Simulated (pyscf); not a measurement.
H₃Si–O–In (SMILES [SiH3][O][In]) [singlet] + H₂ (SMILES [H][H]) → InH (SMILES [InH]) [singlet] + HO–SiH₃ (SMILES O[SiH3]), a four-centre exchange (singlet surface; In–O, H–H broken, H–In, H–O formed). PySCF, gas phase, ωB97X-D3(BJ)/def2-SVP geometries. Energies in eV from the separated reactants.

Small-basis levels: PySCF, no dispersion term, spherical d functions. AM1 to PM7: differences of heats of formation from MOPAC, which are fitted to 298 K values and so differ in kind from electronic energies by zero-point and thermal terms. GFN2-xTB: tblite. 

| level | barrier | reaction energy |
|---|---|---|
| HF/6-31G*+LANL2DZ | 1.80 | +1.34 |
| MP2/6-31G*+LANL2DZ | 1.76 | +1.95 |
| BP86/6-31G*+LANL2DZ | 1.25 | +1.60 |
| B3LYP/6-31G*+LANL2DZ | ___ | +1.60 |
| B3LYP/6-311+G**+LANL2DZ | ___ | +1.58 |
| GFN2-xTB | 0.63 | +1.29 |
| PM6 | 2.76 | +3.26 |
| ωB97M-D3(BJ)/def2-TZVP | ___ | +1.20 |

### Question
Some entries are withheld; supply them.

### Answer

- B3LYP/6-31G*+LANL2DZ, barrier: 1.42
- B3LYP/6-311+G**+LANL2DZ, barrier: 1.35
- ωB97M-D3(BJ)/def2-TZVP, barrier: 1.17

Against the last row the barrier runs from -0.54 (GFN2-xTB) to +1.59 eV (PM6). ωB97M-D3(BJ)/def2-TZVP has limits of its own. On the product side the descent ends in a bound adduct, 0.44 eV under the separated species and 0.29 eV under the saddle at ωB97X-D3(BJ)/def2-TZVP. At ωB97M-D3(BJ) the saddle lies under the separated products, which points to a path from their complex (located at ωB97X-D3(BJ) alone), and parting the products costs more than the saddle. At the saddle there is also a short H–In contact that neither side keeps. One saddle was located; it need not be the lowest between these sides. In the def2 sets elements past Kr carry core potentials, without spin-orbit coupling.
